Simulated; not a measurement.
## Rock-salt YN

Level of theory: Hartree–Fock (PAW).

Settings: plane-wave cutoff 460 eV, 10×10×10 k mesh, Fermi–Dirac smearing 0.01 eV, scalar-relativistic PAW data made under PBE.

Cell: measured lattice: a = b = c = 4.8770 Å, α = β = γ = 90.00°.

```json
{
  "band_gap": "7.73 eV (on the SCF k mesh)",
  "smallest_direct_gap_on_the_k_points_sampled": "8.38 eV",
  "direct gap at Γ": "11.64 eV"
}
```

Note: cell and atoms aren't relaxed at this level (pressure 9.8 GPa).

Spin–orbit coupling is not included.

Static lattice: no zero-point or thermal effects.
